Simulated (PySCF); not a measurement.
Donors bound to Al(CH3)3. Isolated molecules, 0 K electronic values unless said otherwise. One relaxed conformer stands for each flexible species; it need not be the lowest. Strings in code marks are SMILES.

These are PySCF 2.14.0 with M06-2X/def2-TZVP // PBE0-D3(BJ)/def2-SVP values and carry that method's errors. All candidates: neutral, multiplicity 1. Delta-SCF ions had no search for a lower state. Excitations are Tamm–Dancoff values on a coarser integration grid. The basis has no diffuse functions, so Rydberg states are missing or too high.

T1 excitation (TDA): 6.49 eV
vertical ionisation energy (Delta-SCF): 8.91 eV
HOMO: -7.96 eV

Problem. Say which member has these values.
A. [Al(CH3)3(O(CH3)2)]
B. `COC`
C. [Al(CH3)3(H2S)]
D. `CSC`

Solution. A, [Al(CH3)3(O(CH3)2)]. The others give [Al(CH3)3(H2S)]: 5.90 eV, 9.24 eV, -8.29 eV; `CSC`: 5.03 eV, 8.74 eV, -7.45 eV; `COC`: 7.62 eV, 10.16 eV, -9.03 eV
